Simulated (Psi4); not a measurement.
# CH6Al− (SMILES [CH3][AlH3-]), step by step, part 2 of 3

Psi4 1.11.

## Step 3: Doublet neutral CH6Al: the energy at UBLYP-D3(BJ)/cc-pVDZ (density fitting) (run 2)

job.in reads:

```
memory 1.6 GB

molecule m {
  0 2
  C     -0.35429908     0.21266600    -2.00429833
  Al     0.32210382    -0.19385000     1.82889395
  H     -0.99897726    -1.57924790    -2.91183552
  H      1.35932913     0.82425318    -3.07185942
  H     -1.84426687     1.64691144    -2.42040279
  H     -1.54284611     1.73962518     3.45012401
  H      3.31663375     0.49824708     2.46019665
  H     -0.25495429    -3.15110320     2.70426234
  units au
}

set {
  basis     cc-pVDZ
  reference uks
}

E, wfn = energy("blyp-d3(bj)", return_wfn=True)
```

Command:

```
$ psi4 -n 1 job.in job.out
```

job.out:

```text
Psi4 1.11 release

   => Loading Basis Set <=

    Name: CC-PVDZ
    Role: ORBITAL
    Keyword: BASIS

   => BLYP-D3(BJ): Empirical Dispersion <=

        s6 =       1.000000
        s8 =       2.699600
        a1 =       0.429800
        a2 =       4.235900

         ---------------------------------------------------------
                                   SCF
                              UKS Reference
                        1 Threads,   1525 MiB Core
         ---------------------------------------------------------

  ==> Geometry <==

    Molecular point group: c1
    Full point group: C1

    Geometry (in Bohr), charge = 0, multiplicity = 2:

       Center              X                  Y                   Z               Mass
    ------------   -----------------  -----------------  -----------------  -----------------
         C           -0.453668598810     0.272624935444    -2.570760267018    12.000000000000
         AL           0.222734301190    -0.133891064556     1.262432012982    26.981538530000
         H           -1.098346778810    -1.519288964556    -3.478297457018     1.007825032230
         H            1.259959611190     0.884212115444    -3.638321357018     1.007825032230
         H           -1.943636388810     1.706870375444    -2.986864727018     1.007825032230
         H           -1.642215628810     1.799584115444     2.883662072982     1.007825032230
         H            3.217264231190     0.558206015444     1.893734712982     1.007825032230
         H           -0.354323808810    -3.091144264556     2.137800402982     1.007825032230

  Running in c1 symmetry.

  Rotational constants: A =      1.59292  B =      0.30270  C =      0.30269 [cm^-1]
  Rotational constants: A =  47754.61946  B =   9074.60586  C =   9074.54895 [MHz]
  Nuclear repulsion =   54.452704974466400

  Charge       = 0
  Multiplicity = 2
  Electrons    = 25
  Nalpha       = 13
  Nbeta        = 12

  ==> Algorithm <==

  SCF Algorithm Type is DF.
  DIIS enabled.
  MOM disabled.
  Fractional occupation disabled.
  Guess Type is SAD.
  Energy threshold   = 1.00e-06
  Density threshold  = 1.00e-06
  Integral threshold = 1.00e-12

  ==> Primary Basis <==

  Basis Set: CC-PVDZ
    Blend: CC-PVDZ
    Number of shells: 32
    Number of basis functions: 62
    Number of Cartesian functions: 64
    Spherical Harmonics?: true
    Max angular momentum: 2

  ==> DFT Potential <==

   => LibXC <=

    Version 7.1.2

   => Composite Functional: BLYP-D3BJ2B <=

    BLYP GGA Exchange-Correlation Functional

    Deriv               =              1
    GGA                 =           TRUE
    Meta                =          FALSE

    Exchange Hybrid     =          FALSE
    MP2 Hybrid          =          FALSE

   => Exchange Functionals <=

    1.0000     XC_GGA_X_B88

   => Correlation Functionals <=

    1.0000     XC_GGA_C_LYP

   => LibXC Density Thresholds  <==

    XC_GGA_C_LYP:  1.00E-14
    XC_GGA_X_B88:  1.00E-15

   => Molecular Quadrature <=

    Radial Scheme          =       TREUTLER
    Pruning Scheme         =           NONE
    Nuclear Scheme         =       TREUTLER

    Blocking Scheme        =         OCTREE
    BS radius alpha        =              1
    Pruning alpha          =              1
    Radial Points          =             75
    Spherical Points       =            302
    Total Points           =         174436
    Total Blocks           =           1350
    Max Points             =            256
    Max Functions          =             62
    Weights Tolerance      =       1.00E-15

   => Loading Basis Set <=

    Name: (CC-PVDZ AUX)
    Role: JKFIT
    Keyword: DF_BASIS_SCF

  ==> Integral Setup <==

  DFHelper Memory: AOs need 0.011 GiB; user supplied 0.829 GiB.
  SCF_SUBTYPE=INCORE selected. In-core MEM_DF algorithm will be used.
  Using in-core AOs.

  ==> MemDFJK: Density-Fitted J/K Matrices <==

    J tasked:                   Yes
    K tasked:                    No
    wK tasked:                   No
    Memory [MiB]:               848
    Algorithm:                 Core
    Schwarz Cutoff:           1E-12
    Mask sparsity (%):       0.0000
    Fitting Condition:        1E-10

   => Auxiliary Basis Set <=

  Basis Set: (CC-PVDZ AUX)
    Blend: CC-PVDZ-JKFIT
    Number of shells: 114
    Number of basis functions: 320
    Number of Cartesian functions: 361
    Spherical Harmonics?: true
    Max angular momentum: 3

  Cached 100.0% of DFT collocation blocks in 0.289 [GiB].

  Minimum eigenvalue in the overlap matrix is 1.5468127287E-02.
  Reciprocal condition number of the overlap matrix is 3.0871553822E-03.
    Using symmetric orthogonalization.

  ==> Pre-Iterations <==

  SCF Guess: Superposition of Atomic Densities via on-the-fly atomic UHF (no occupation information).

   -------------------------
    Irrep   Nso     Nmo
   -------------------------
     A         62      62
   -------------------------
    Total      62      62
   -------------------------

  ==> Iterations <==

                           Total Energy        Delta E     RMS |[F,P]|

   @DF-UKS iter SAD:  -283.41720100758602   -2.83417e+02   0.00000e+00
   @DF-UKS iter   1:  -283.57021703289553   -1.53016e-01   1.34528e-02 DIIS/ADIIS
   @DF-UKS iter   2:  -282.55759091517541    1.01263e+00   2.04132e-02 DIIS/ADIIS
   @DF-UKS iter   3:  -283.91311318064123   -1.35552e+00   3.37503e-03 DIIS/ADIIS
   @DF-UKS iter   4:  -283.89464543912288    1.84677e-02   4.25179e-03 DIIS/ADIIS
   @DF-UKS iter   5:  -283.94163079977142   -4.69854e-02   2.85539e-03 DIIS/ADIIS
   @DF-UKS iter   6:  -283.95003563656695   -8.40484e-03   2.13705e-03 DIIS/ADIIS
   @DF-UKS iter   7:  -283.94911419248268    9.21444e-04   2.19743e-03 DIIS/ADIIS
   @DF-UKS iter   8:  -283.94768655801630    1.42763e-03   2.22587e-03 DIIS/ADIIS
   @DF-UKS iter   9:  -283.94705501087168    6.31547e-04   2.75766e-03 DIIS/ADIIS
[... 81 lines of further cycles ...]
   @DF-UKS iter  91:  -283.93213211693001    2.22766e-02   3.19722e-03 DIIS/ADIIS
   @DF-UKS iter  92:  -283.95566846344775   -2.35363e-02   1.89580e-03 DIIS/ADIIS
   @DF-UKS iter  93:  -283.94661468328638    9.05378e-03   2.37584e-03 DIIS/ADIIS
   @DF-UKS iter  94:  -283.94881344943150   -2.19877e-03   2.31507e-03 DIIS/ADIIS
   @DF-UKS iter  95:  -283.95390834058151   -5.09489e-03   2.09323e-03 DIIS/ADIIS
   @DF-UKS iter  96:  -283.92765884357294    2.62495e-02   3.28374e-03 DIIS/ADIIS
   @DF-UKS iter  97:  -283.92603551491180    1.62333e-03   3.34227e-03 DIIS/ADIIS
   @DF-UKS iter  98:  -283.93233849115683   -6.30298e-03   3.09363e-03 DIIS/ADIIS
   @DF-UKS iter  99:  -283.93832102918213   -5.98254e-03   2.83503e-03 DIIS/ADIIS
   @DF-UKS iter 100:  -283.94388864564706   -5.56762e-03   2.54656e-03 DIIS/ADIIS

PsiException: Could not converge SCF iterations in 100 iterations.

  Failed to converge.

psi4.driver.p4util.exceptions.SCFConvergenceError: Could not converge SCF iterations in 100 iterations.

Printing out the relevant lines from the Psithon --> Python processed input file:
      units au
    ""","m")
    core.IO.set_default_namespace("m")
    core.set_global_option("BASIS", "cc-pVDZ")
    core.set_global_option("REFERENCE", "uks")
--> E, wfn = energy("blyp-d3(bj)", return_wfn=True)

!-------------------------------------------------------!
!                                                       !
!  Could not converge SCF iterations in 100 iterations. !
!                                                       !
!-------------------------------------------------------!

    Psi4 run time: 0:01:09.51
```

Run time: 71 s. Hardware: 1 thread of AMD EPYC 7R43 (Zen 3), shared host; peak memory 0.55 GiB.

No converged result was reached.

## Step 4: Doublet neutral CH6Al: a single-point energy at UBLYP-D3(BJ)/cc-pVDZ (density fitting) (run 3)

Edit job.in of step 3 so:

```diff
@@ -16,4 +16,8 @@
 set {
-  basis     cc-pVDZ
-  reference uks
+  basis              cc-pVDZ
+  reference          uks
+  level_shift        0.3
+  level_shift_cutoff 1e-09
+  d_convergence      1e-06
+  maxiter            150
 }
```

Command:

```
$ psi4 -n 1 job.in job.out
```

job.out, cut to the lines that bear on the results:

```text
[...]
  Running in c1 symmetry.
[...]
  Nuclear repulsion =   54.452704974466400
[...]
  Multiplicity = 2
[...]
  Nalpha       = 13
  Nbeta        = 12
[...]
    Number of basis functions: 62
[...]
   @DF-UKS iter   1:  -283.57021703289553   -1.53016e-01   1.34528e-02 DIIS/ADIIS/SHIFT
[...]
   @DF-UKS iter 128:  -283.98297140868328   -3.67788e-09   8.08321e-07 DIIS/SHIFT
[...]
   @S^2 Observed:                7.544783542E-01
[...]
  @DF-UKS Final Energy:  -283.98297140868328
   => Energetics <=
    Nuclear Repulsion Energy =             54.4527049744663998
    One-Electron Energy =                -499.4984819179234137
    Two-Electron Energy =                 187.2026975123678483
    DFT Exchange-Correlation Energy =     -26.1319434975842384
    Empirical Dispersion Energy =          -0.0079484800099229
    VV10 Nonlocal Energy =                  0.0000000000000000
    Total Energy =                       -283.9829714086832837
[...]
```

It took 87 s on 1 thread of AMD EPYC 7R43 (Zen 3), shared host; peak memory 0.55 GiB.

## Step 5: Doublet neutral CH6Al: a structure relaxation at UBLYP-D3(BJ)/cc-pVDZ (density fitting) (run 4)

ch6al.dat reads:

```
memory 1600 mb

molecule molecule1 {
  0 2
  C
  Al 1 2.070979
  H 1 1.116324 2 112.70291
  H 1 1.116332 3 106.06902 2 123.72761
  H 1 1.116327 3 106.06997 4 112.50456
  H 2 1.660365 1 109.83741 3 -119.9406
  H 2 1.660365 6 109.11004 1 120.4325
  H 2 1.660353 7 109.10459 6 -119.11851
  units angstrom
  symmetry c1
}

set basis cc-pVDZ
set reference uks

energy_value, wavefunction = optimize("blyp-d3bj", return_wfn=True)
```

Command:

```
$ psi4 ch6al.dat ch6al.out -n 1
```

ch6al.out:

```text
Psi4 1.11 release

gradient() will perform analytic gradient computation.

   => Loading Basis Set <=

    Name: CC-PVDZ
    Role: ORBITAL
    Keyword: BASIS

   => BLYP-D3(BJ): Empirical Dispersion <=

        s6 =       1.000000
        s8 =       2.699600
        a1 =       0.429800
        a2 =       4.235900

         ---------------------------------------------------------
                                   SCF
                              UKS Reference
                        1 Threads,   1525 MiB Core
         ---------------------------------------------------------

  ==> Geometry <==

    Molecular point group: c1
    Full point group: C1

    Geometry (in Angstrom), charge = 0, multiplicity = 2:

       Center              X                  Y                   Z               Mass
    ------------   -----------------  -----------------  -----------------  -----------------
         C            0.000015901981     0.000008813062    -1.388920833770    12.000000000000
         AL           0.000015901981     0.000008813062     0.682058166230    26.981538530000
         H            0.000015901981     1.029838342165    -1.819769315213     1.007825032230
         H           -0.892147467771    -0.514926411289    -1.819134002582     1.007825032230
         H            0.891752690293    -0.515181068104    -1.819700194516     1.007825032230
         H            1.353416106072    -0.779507471389     1.245506640420     1.007825032230
         H           -1.351890676342    -0.782384533199     1.245104512845     1.007825032230
         H           -0.001761624979     1.561820262510     1.245541902798     1.007825032230

  Running in c1 symmetry.

  Rotational constants: A =      1.59292  B =      0.30270  C =      0.30269 [cm^-1]
  Rotational constants: A =  47754.60759  B =   9074.60872  C =   9074.55141 [MHz]
  Nuclear repulsion =   54.452707006989606

  Charge       = 0
  Multiplicity = 2
  Electrons    = 25
  Nalpha       = 13
  Nbeta        = 12

  ==> Algorithm <==

  SCF Algorithm Type is DF.
  DIIS enabled.
  MOM disabled.
  Fractional occupation disabled.
  Guess Type is SAD.
  Energy threshold   = 1.00e-08
  Density threshold  = 1.00e-08
  Integral threshold = 1.00e-12

  ==> Primary Basis <==

  Basis Set: CC-PVDZ
    Blend: CC-PVDZ
    Number of shells: 32
    Number of basis functions: 62
    Number of Cartesian functions: 64
    Spherical Harmonics?: true
    Max angular momentum: 2

  ==> DFT Potential <==

   => LibXC <=

    Version 7.1.2

   => Composite Functional: BLYP-D3BJ2B <=

    BLYP GGA Exchange-Correlation Functional

    Deriv               =              1
    GGA                 =           TRUE
    Meta                =          FALSE

    Exchange Hybrid     =          FALSE
    MP2 Hybrid          =          FALSE

   => Exchange Functionals <=

    1.0000     XC_GGA_X_B88

   => Correlation Functionals <=

    1.0000     XC_GGA_C_LYP

   => LibXC Density Thresholds  <==

    XC_GGA_C_LYP:  1.00E-14
    XC_GGA_X_B88:  1.00E-15

   => Molecular Quadrature <=

    Radial Scheme          =       TREUTLER
    Pruning Scheme         =           NONE
    Nuclear Scheme         =       TREUTLER

    Blocking Scheme        =         OCTREE
    BS radius alpha        =              1
    Pruning alpha          =              1
    Radial Points          =             75
    Spherical Points       =            302
    Total Points           =         174437
    Total Blocks           =           1357
    Max Points             =            256
    Max Functions          =             62
    Weights Tolerance      =       1.00E-15

   => Loading Basis Set <=

    Name: (CC-PVDZ AUX)
    Role: JKFIT
    Keyword: DF_BASIS_SCF

  ==> Integral Setup <==

  DFHelper Memory: AOs need 0.011 GiB; user supplied 0.829 GiB.
  SCF_SUBTYPE=INCORE selected. In-core MEM_DF algorithm will be used.
  Using in-core AOs.

  ==> MemDFJK: Density-Fitted J/K Matrices <==

    J tasked:                   Yes
    K tasked:                    No
    wK tasked:                   No
    Memory [MiB]:               848
    Algorithm:                 Core
    Schwarz Cutoff:           1E-12
    Mask sparsity (%):       0.0000
    Fitting Condition:        1E-10

   => Auxiliary Basis Set <=

  Basis Set: (CC-PVDZ AUX)
    Blend: CC-PVDZ-JKFIT
    Number of shells: 114
    Number of basis functions: 320
    Number of Cartesian functions: 361
    Spherical Harmonics?: true
    Max angular momentum: 3

  Cached 100.0% of DFT collocation blocks in 0.289 [GiB].

  Minimum eigenvalue in the overlap matrix is 1.5468125248E-02.
  Reciprocal condition number of the overlap matrix is 3.0871551211E-03.
    Using symmetric orthogonalization.

  ==> Pre-Iterations <==

  SCF Guess: Superposition of Atomic Densities via on-the-fly atomic UHF (no occupation information).

   -------------------------
    Irrep   Nso     Nmo
   -------------------------
     A         62      62
   -------------------------
    Total      62      62
   -------------------------

  ==> Iterations <==

                           Total Energy        Delta E     RMS |[F,P]|

   @DF-UKS iter SAD:  -283.41720089404038   -2.83417e+02   0.00000e+00
   @DF-UKS iter   1:  -283.57020142298546   -1.53001e-01   1.34527e-02 DIIS/ADIIS
   @DF-UKS iter   2:  -282.55750966234734    1.01269e+00   2.04136e-02 DIIS/ADIIS
   @DF-UKS iter   3:  -283.91293806021349   -1.35543e+00   3.37853e-03 DIIS/ADIIS
   @DF-UKS iter   4:  -283.89480188960249    1.81362e-02   4.25109e-03 DIIS/ADIIS
   @DF-UKS iter   5:  -283.94189674508590   -4.70949e-02   2.83478e-03 DIIS/ADIIS
   @DF-UKS iter   6:  -283.95014852221794   -8.25178e-03   2.13322e-03 DIIS/ADIIS
   @DF-UKS iter   7:  -283.94930071606353    8.47806e-04   2.18168e-03 DIIS/ADIIS
   @DF-UKS iter   8:  -283.94663598698708    2.66473e-03   2.27432e-03 DIIS/ADIIS
   @DF-UKS iter   9:  -283.94699861259494   -3.62626e-04   2.75994e-03 DIIS/ADIIS
[... 81 lines of further cycles ...]
   @DF-UKS iter  91:  -283.95923409142864   -9.37850e-04   2.15031e-03 DIIS/ADIIS
   @DF-UKS iter  92:  -283.97084969255894   -1.16156e-02   1.29200e-03 DIIS/ADIIS
   @DF-UKS iter  93:  -283.97829782267024   -7.44813e-03   9.64580e-04 DIIS/ADIIS
   @DF-UKS iter  94:  -283.97004998032662    8.24784e-03   1.40534e-03 DIIS/ADIIS
   @DF-UKS iter  95:  -283.97222882339406   -2.17884e-03   1.37377e-03 DIIS/ADIIS
   @DF-UKS iter  96:  -283.98130185361958   -9.07303e-03   5.24316e-04 DIIS/ADIIS
   @DF-UKS iter  97:  -283.97791281445376    3.38904e-03   9.40629e-04 DIIS/ADIIS
   @DF-UKS iter  98:  -283.97285841276420    5.05440e-03   1.41922e-03 DIIS/ADIIS
   @DF-UKS iter  99:  -283.97554395745061   -2.68554e-03   1.21161e-03 DIIS/ADIIS
   @DF-UKS iter 100:  -283.97157733566092    3.96662e-03   1.48996e-03 DIIS/ADIIS

PsiException: Could not converge SCF iterations in 100 iterations.

  Failed to converge.

psi4.driver.p4util.exceptions.SCFConvergenceError: Could not converge SCF iterations in 100 iterations.

Printing out the relevant lines from the Psithon --> Python processed input file:
      symmetry c1
    ""","molecule1")
    core.IO.set_default_namespace("molecule1")
    core.set_global_option("BASIS", "cc-pVDZ")
    core.set_global_option("REFERENCE", "uks")
--> energy_value, wavefunction = optimize("blyp-d3bj", return_wfn=True)

!-------------------------------------------------------!
!                                                       !
!  Could not converge SCF iterations in 100 iterations. !
!                                                       !
!-------------------------------------------------------!

    Psi4 run time: 0:01:21.03
```

Run time: 83 s. Hardware: 1 thread of AMD EPYC 7R43 (Zen 3), shared host; peak memory 0.54 GiB.

No converged result was reached.

(Continued in part 3 of 3.)
